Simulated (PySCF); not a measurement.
# One shape, several levels: triplet OF2

Aim: a comparison of 5 runs (U-r2SCAN/cc-pVTZ, U-revPBE/cc-pVTZ, UB3LYP/cc-pVTZ, UM06-L/cc-pVTZ, UTPSS/cc-pVTZ) of triplet OF2. 

The results are computed with PySCF 2.14.0.

1 further run of the same task is left out (set aside as unsound or not needed).

### 1 The structure to begin with

The species is OF2 (3 atoms), meant as a triplet with charge 0. SMILES of the parent species: `FOF`. Geometry: relaxed at PBE0-D4/def2-TZVP. That shape belongs to the parent species and isn't relaxed for this state.

Bond lengths: F1–O2 1.381 Å, O2–F3 1.381 Å. Angles: F1–O2–F3 103.9°.

### 2 A single-point energy at U-r2SCAN/cc-pVTZ (run 1)

run.py reads:

```python
from pyscf import gto, dft

system = gto.M(
    atom=[
    ('F', (0.953290, -0.339960, 0.488270)),
    ('O', (0.000520, 0.563910, 0.062040)),
    ('F', (-0.953810, -0.223960, -0.550310)),
],
    spin=2,
    basis='cc-pvtz',
    max_memory=1860,
    verbose=3,
)

calc0 = dft.UKS(system)
calc0.xc = 'r2scan'
calc0.grids.level = 5
calc0.conv_tol = 1e-10
calc0.kernel()
if not calc0.converged:
    calc0 = calc0.newton().run(calc0.mo_coeff, calc0.mo_occ)

energy = calc0.e_tot
print(f'total energy: {energy:.8f} hartree')
```

Command:

```bash
OMP_NUM_THREADS=1 python run.py
```

Standard output:

```text
WARN: HOMO -0.106069893962999 >= LUMO -0.29593241309952

WARN: HOMO -0.158433277784878 >= LUMO -0.248298447083773

WARN: HOMO -0.150077017602166 >= LUMO -0.225451954722152

WARN: HOMO -0.167198834306086 >= LUMO -0.236068100154421

WARN: HOMO -0.161766236281213 >= LUMO -0.227621473946403

WARN: HOMO -0.162306376131186 >= LUMO -0.227741222594451

WARN: HOMO -0.163687761847099 >= LUMO -0.228401109776964

WARN: HOMO -0.163543620648928 >= LUMO -0.228118496269088

WARN: HOMO -0.163550664596984 >= LUMO -0.228095230940447

WARN: HOMO -0.163546676942246 >= LUMO -0.228093261730383

WARN: HOMO -0.163547291893009 >= LUMO -0.228094567934921

WARN: HOMO -0.163547659801726 >= LUMO -0.228095357758853

converged SCF energy = -274.539788074707  <S^2> = 2.0084725  2S+1 = 3.0056431
total energy: -274.53978807 hartree
```

Wall time 11 s (1 thread of AMD EPYC 9R45 (Zen 5), shared host); peak memory 0.49 GiB.

### 3 A single-point energy at U-revPBE/cc-pVTZ (run 2)

job.py reads:

```python
from pyscf import gto, dft

mol = gto.M(
    atom=[
    ('F', (0.953290, -0.339960, 0.488270)),
    ('O', (0.000520, 0.563910, 0.062040)),
    ('F', (-0.953810, -0.223960, -0.550310)),
],
    max_memory=1860,
    basis='cc-pvtz',
    verbose=4,
    spin=2,
)

myscf = dft.UKS(mol, xc='revpbe')
myscf.grids.level = 5
myscf.conv_tol = 1e-10
myscf.kernel()
if not myscf.converged:
    myscf = myscf.newton().run(myscf.mo_coeff, myscf.mo_occ)

e_tot = myscf.e_tot
print('Final energy', e_tot)
```

Command:

```bash
OMP_NUM_THREADS=1 python job.py
```

Standard output:

```text
PySCF version 2.14.0

[... 60 lines left out ...]
[... the frontier-level lines of each cycle are left out ...]
[... 11 lines left out ...]
[... 11 lines left out ...]
[... 11 lines left out ...]
[... 11 lines left out ...]
[... 1 line left out ...]
cycle= 10 E= -274.575158416005  delta_E= -3.35e-10  |g|= 6.42e-06  |ddm|= 1.34e-05


cycle= 11 E= -274.57515841602  delta_E= -1.51e-11  |g|= 1.94e-06  |ddm|= 3.27e-06


Extra cycle  E= -274.575158415958  delta_E= 6.18e-11  |g|= 1.28e-05  |ddm|= 1.81e-05
converged SCF energy = -274.575158415958  <S^2> = 2.0037062  2S+1 = 3.0024698
Final energy -274.57515841595813
```

It took 5.7 s on 1 thread of AMD EPYC 9R45 (Zen 5), shared host; peak memory 0.44 GiB.

Runs 3 to 4 aren't shown in full; the table further down has their settings and results.

### 4 The energy at UTPSS/cc-pVTZ (run 5)

calc.py reads:

```python
from pyscf import gto, dft

mol = gto.M(
    atom='''
F      1.801457    -0.642431     0.922697
O      0.000983     1.065635     0.117239
F     -1.802440    -0.423223    -1.039935
''',
    max_memory=1860,
    unit='bohr',
    spin=2,
    verbose=3,
    basis='cc-pvtz',
)

calc0 = dft.UKS(mol)
calc0.xc = 'tpss'
calc0.conv_tol = 1e-10
calc0.grids.level = 5
calc0.kernel()
if not calc0.converged:
    calc0 = calc0.newton().run(calc0.mo_coeff, calc0.mo_occ)

e_final = calc0.e_tot
print('Final energy', e_final)
```

Command:

```bash
OMP_NUM_THREADS=1 python calc.py
```

Standard output:

```text
WARN: HOMO -0.105192122544837 >= LUMO -0.288258158687215

WARN: HOMO -0.139300534241817 >= LUMO -0.239981525730387

WARN: HOMO -0.131529036269855 >= LUMO -0.223194876241147

WARN: HOMO -0.150184402852281 >= LUMO -0.239637983095449

WARN: HOMO -0.143476619470588 >= LUMO -0.231494674741858

WARN: HOMO -0.143517827354858 >= LUMO -0.231325923409836

WARN: HOMO -0.145006074063691 >= LUMO -0.232149179240213

WARN: HOMO -0.144973593543837 >= LUMO -0.232030193566171

WARN: HOMO -0.144979686583691 >= LUMO -0.23201937762618

WARN: HOMO -0.144976691596817 >= LUMO -0.232017627140372

WARN: HOMO -0.14497736933782 >= LUMO -0.232018107937314

WARN: HOMO -0.14497721008315 >= LUMO -0.232017996180186

converged SCF energy = -274.681684202723  <S^2> = 2.0049869  2S+1 = 3.0033227
Final energy -274.6816842027229
```

It took 11 s on 1 thread of AMD EPYC 9R45 (Zen 5), shared host; peak memory 0.49 GiB.

### 5 The series

```csv
run,level,energy (Eh),dipole moment (D),HOMO energy (eV),⟨S²⟩,wall time
1,U-r2SCAN/cc-pVTZ,-274.539788,0.71,-4.45,2.008,11 s
2,U-revPBE/cc-pVTZ,-274.575158,0.58,-3.64,2.004,5.7 s
3,UB3LYP/cc-pVTZ,-274.640155,0.76,-5.66,2.009,6.9 s
4,UM06-L/cc-pVTZ,-274.594246,0.70,-4.30,2.008,11 s
5,UTPSS/cc-pVTZ,-274.681684,0.62,-3.95,2.005,11 s
```

### 6 Outcome

| quantity | value |
| --- | --- |
| run 5: total energy | -274.68168 Eh |
| run 5: dipole moment | 0.62 D |
| run 5: HOMO energy (highest over α and β) | -3.95 eV |
| run 5: ⟨S²⟩ | 2.005 |

**Reading.** The dipole moment (its size) runs from 0.58 D (U-revPBE/cc-pVTZ) to 0.76 D (UB3LYP/cc-pVTZ). Totals of different functionals can't be ranked against each other. All runs together took 46 s, the longest 11 s.
